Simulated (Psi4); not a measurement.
**PBE/3-21G (sweep point 2) run of AlH3O (AlH2(OH))**

What is the vertical ionisation energy of AlH3O (AlH2(OH)) at PBE/3-21G (sweep point 2)? 

The calculation is run with Psi4 1.11.

### Step 1. Starting point

AlH3O: 5 atoms, total charge 0, spin state singlet. As SMILES, `[H][Al]([H])[OH]`. The shape comes from GFN2-xTB, which is rough for such elements, and wasn't checked as a minimum.

Bond lengths: Al1–O4 1.636 Å, Al1–H2 1.532 Å, Al1–H3 1.531 Å, O4–H5 0.949 Å. Angles: Al1–O4–H5 179.6°, H2–Al1–O4 120.0°, H3–Al1–O4 120.0°, H2–Al1–H3 120.0°.

### Step 2. A single-point energy at PBE/3-21G (sweep point 2)

job.in

```
memory 1.6 GB

molecule {
  0 1
  Al     0.271770     0.451120    -0.109270
  H      1.798980     0.417230    -0.221380
  H     -0.481020     1.769010    -0.311810
  O     -0.555450    -0.920030     0.226660
  H     -1.034280    -1.717330     0.415800
  symmetry c1
}

set basis 3-21G
set puream true
set scf_type pk
set dft_radial_points 99
set dft_spherical_points 590

E, wfn = energy('pbe', return_wfn=True)
```

Launch:

```bash
psi4 job.in job.out -n 1
```

job.out, shortened:

```text
[...]
  Running in c1 symmetry.
[...]
  Nuclear repulsion =   53.319648554988760
[...]
  Multiplicity = 1
[...]
  Nalpha       = 12
  Nbeta        = 12
[...]
    Number of basis functions: 28
[...]
   @RKS iter   1:  -317.28023049232860   -2.66946e-01   2.58797e-02 ADIIS/DIIS
[...]
   @RKS iter   7:  -317.47049730800995   -1.33653e-08   6.55500e-07 DIIS
[...]
    Orbital Energies [Eh]
    ---------------------
    Doubly Occupied:
       1A    -54.967873     2A    -18.645475     3A     -3.891757
       4A     -2.495559     5A     -2.491424     6A     -2.488973
       7A     -0.877008     8A     -0.485500     9A     -0.329038
      10A     -0.282095    11A     -0.263446    12A     -0.222190
[...]
  @RKS Final Energy:  -317.47049730800995
   => Energetics <=
    Nuclear Repulsion Energy =             53.3196485549887598
    One-Electron Energy =                -546.7167119869244516
    Two-Electron Energy =                 204.0432051773170770
    DFT Exchange-Correlation Energy =     -28.1166390533913635
    Empirical Dispersion Energy =           0.0000000000000000
    VV10 Nonlocal Energy =                  0.0000000000000000
    Total Energy =                       -317.4704973080099535
[...]
 Multipole Moments:
 ------------------------------------------------------------------------------------
     Multipole            Electronic (a.u.)      Nuclear  (a.u.)        Total (a.u.)
 ------------------------------------------------------------------------------------
 L = 1.  Multiply by 2.5417464519 to convert [e a0] to [Debye]
 Dipole X            :         -0.4698096            0.0632259           -0.4065837
 Dipole Y            :         -0.7792848            0.1018853           -0.6773996
 Dipole Z            :          0.1910797           -0.0305793            0.1605004
 Magnitude           :                                                    0.8061891
[...]
```

Wall time 7.2 s (1 thread of AMD EPYC 7R43 (Zen 3), shared host); peak memory 0.4 GiB.

### Step 3. The doublet cation, same level

input.dat

```
memory 1600 MB

molecule molecule1 {
  1 2
  Al     0.271770     0.451120    -0.109270
  H      1.798980     0.417230    -0.221380
  H     -0.481020     1.769010    -0.311810
  O     -0.555450    -0.920030     0.226660
  H     -1.034280    -1.717330     0.415800
  symmetry c1
}

set reference uks
set puream true
set scf_type pk
set dft_radial_points 99
set dft_spherical_points 590
set maxiter 150

energy_value, wavefunction = energy('pbe/3-21G', return_wfn=True)
```

Launch:

```bash
psi4 -n 1 input.dat output.dat
```

output.dat, shortened:

```text
[...]
  Running in c1 symmetry.
[...]
  Nuclear repulsion =   53.319648554988760
[...]
  Multiplicity = 2
[...]
  Nalpha       = 12
  Nbeta        = 11
[...]
    Number of basis functions: 28
[...]
   @UKS iter   1:  -316.94111766102725    7.21670e-02   2.38670e-02 DIIS/ADIIS
[...]
   @UKS iter  11:  -317.11402006020387   -2.13379e-09   1.02866e-07 DIIS
[...]
   @S^2 Observed:                7.563535277E-01
[...]
    Orbital Energies [Eh]
    ---------------------
    Alpha Occupied:
       1A    -55.263229     2A    -18.963286     3A     -4.186299
       4A     -2.788441     5A     -2.785637     6A     -2.785572
       7A     -1.178040     8A     -0.772739     9A     -0.624490
      10A     -0.591717    11A     -0.549635    12A     -0.538308
    Alpha Virtual:
      13A     -0.282112    14A     -0.224903    15A     -0.159741
      16A     -0.094510    17A     -0.089177    18A     -0.055207
      19A     -0.018348    20A      0.009415    21A      0.068768
      22A      0.756173    23A      0.765906    24A      0.787354
      25A      1.086214    26A      1.142052    27A      1.513040
[...]
  @UKS Final Energy:  -317.11402006020387
   => Energetics <=
    Nuclear Repulsion Energy =             53.3196485549887598
    One-Electron Energy =                -539.7180454601418660
    Two-Electron Energy =                 197.0635897472927240
    DFT Exchange-Correlation Energy =     -27.7792129023434953
    Empirical Dispersion Energy =           0.0000000000000000
    VV10 Nonlocal Energy =                  0.0000000000000000
    Total Energy =                       -317.1140200602038703
[...]
 Multipole Moments:
 ------------------------------------------------------------------------------------
     Multipole            Electronic (a.u.)      Nuclear  (a.u.)        Total (a.u.)
 ------------------------------------------------------------------------------------
 L = 1.  Multiply by 2.5417464519 to convert [e a0] to [Debye]
 Dipole X            :         -0.0165907            0.0632259            0.0466352
 Dipole Y            :         -0.0290345            0.1018853            0.0728507
 Dipole Z            :          0.0067055           -0.0305793           -0.0238738
 Magnitude           :                                                    0.0897331
[...]
```

Wall time 11 s (1 thread of AMD EPYC 7R43 (Zen 3), shared host); peak memory 0.39 GiB.

### Step 4. Results

Level: PBE/3-21G (sweep point 2).

| quantity | value |
| --- | --- |
| singlet AlH3O: total energy | -317.47050 Eh |
| singlet AlH3O: dipole moment | 2.05 D |
| singlet AlH3O: HOMO energy | -6.05 eV |
| singlet AlH3O: LUMO energy | -1.21 eV |
| singlet AlH3O: HOMO–LUMO gap | 4.84 eV |
| doublet cation: total energy | -317.11402 Eh |
| doublet cation: HOMO energy (highest over α and β) | -14.65 eV |
| doublet cation: LUMO energy (lowest over α and β) | -13.34 eV |
| doublet cation: ⟨S²⟩ | 0.756 |
| vertical ionisation energy (to the doublet cation) | 9.700 eV |

In words: Removing an electron at fixed nuclei costs 9.70 eV (224 kcal/mol). −ε(HOMO) before ionisation, 6.05 eV, is 3.65 eV below this ionisation energy.
